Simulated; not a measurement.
BH, closed-shell singlet (the spin of the measured ground state), most abundant isotopes (1.0078 and 11.0093 u). Constants from fifth-degree fits in 1/R to seven points on the lowest solution found; no spin–orbit coupling, no relativity up to Kr; ω_e x_e and α_e move by some per cent with the fit.

Cores are frozen in the correlated methods.

The values were computed with an electronic-structure code (Gaussian orbitals).

Total energies (hartree; each atom in its lowest state at that level) and vibrational constants (cm⁻¹):

| level | E(BH) at r_e | E(H) | E(B) | ω_e | ω_e x_e |
|---|---|---|---|---|---|
| PBE/def2-TZVPP | -25.239091 | -0.499616 | -24.610083 | 2245 | 46 |
| B3LYP/def2-TZVPP | -25.299662 | -0.502154 | -24.663919 | 2353 | 47 |
| wB97M-V/def2-TZVPP | -25.279904 | -0.494111 | -24.649626 | 2364 | 47 |
| CCSD(T)/def2-QZVPP | -25.234982 | -0.499983 | -24.600738 | 2357 | 49 |

**Question.** Work out D_e and D₀ in eV.

**Answer.** 
D_e = E(H) + E(B) − E(molecule), times 27.2114 eV; D₀ = D_e − (ω_e/2 − ω_e x_e/4)/8065.54.
- PBE/def2-TZVPP: D_e = 3.521, zero point 0.138, D₀ = 3.383 eV
- B3LYP/def2-TZVPP: D_e = 3.635, zero point 0.144, D₀ = 3.491 eV
- wB97M-V/def2-TZVPP: D_e = 3.705, zero point 0.145, D₀ = 3.560 eV
- CCSD(T)/def2-QZVPP: D_e = 3.653, zero point 0.145, D₀ = 3.509 eV
No counterpoise correction is made.

Doubts at one or more of the structures used: a restricted determinant that unrestricted orbitals would lower (CCSD(T)/def2-QZVPP).

The program is a code for electronic structure.
